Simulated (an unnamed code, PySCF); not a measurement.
Species: dimethyl(methylsulfanyl)borane, C₃H₉BS, charge 0, multiplicity 1. SMILES: CSB(C)C
Geometry: optimised at B3LYP-D3(BJ)/def2-TZVP (unnamed code).

Wanted: enthalpy of formation at 298 K, in kcal/mol. Set-up: no spin-orbit coupling; six Cartesian d functions in 6-31G* and its kin unless marked 5d; open shells spin-unrestricted; valence correlation only; non-relativistic; no dispersion term unless named. CBS(X,Y): correlation extrapolated as X^-3; Hartree-Fock from the larger set. First-principles rows: single points at B3LYP-D3(BJ) geometries (unnamed code), with unscaled harmonic terms from B3LYP/6-31G* (unnamed code) at its own minima, enthalpies of formation by atomisation with measured atoms.

```csv
species,coefficient,"E at M06-2X/6-31G* (5d) (PySCF), Eh","E at B3LYP/def2-TZVPD (unnamed code), Eh","H(298 K) - E, kcal/mol"
CSB(C)C,+1,-542.69681,-542.91968,79.36
B atom,-1,-24.63917,-24.66397,-
C atom,-3,-37.82757,-37.85953,-
H atom,-9,-0.49667,-0.50215,-
S atom,-1,-398.06109,-398.13302,-
```

The atoms take no thermal term, since their enthalpies of formation at 0 K are used: the result is the sum of coefficient times E, plus the molecule's thermal term, plus number times (enthalpy of formation minus H(298) - H(0)) over the atoms. Measured values of the atoms (G2/97 table in ASE), kcal/mol:

```tsv
atom	number	enthalpy of formation of the gas at 0 K	H(298) - H(0) of the element's standard state
B	1	136.20	0.29
C	3	169.98	0.25
H	9	51.63	1.01
S	1	65.66	1.05
```

Coupled cluster (unnamed code) is a level with limits of its own, used here on species with T1 under 0.025 (0.045 for open shells) and stable references: CCSD(T)/CBS(cc-pV(T+d)Z,cc-pV(Q+d)Z). Value to compare with, CCSD(T)/CBS(cc-pV(T+d)Z,cc-pV(Q+d)Z) (unnamed code): -32.9 kcal/mol. 1 Eh = 627.5095 kcal/mol.

**Question.** Work the quantity out at each level, and compare with CCSD(T)/CBS(cc-pV(T+d)Z,cc-pV(Q+d)Z) (unnamed code).

**Answer.** 
- M06-2X/6-31G* (5d): the sum of coefficient times E is -2.04381 Eh, or -1282.51 kcal/mol; the thermal terms add 79.36; the atoms' measured terms add 1165.29. Result: -37.9 kcal/mol. Its difference against CCSD(T)/CBS(cc-pV(T+d)Z,cc-pV(Q+d)Z) (unnamed code) is -5.0 kcal/mol.
- B3LYP/def2-TZVPD: the sum of coefficient times E is -2.02475 Eh, or -1270.55 kcal/mol; the thermal terms add 79.36; the atoms' measured terms add 1165.29. Result: -25.9 kcal/mol. Its difference against CCSD(T)/CBS(cc-pV(T+d)Z,cc-pV(Q+d)Z) (unnamed code) is 7.0 kcal/mol.
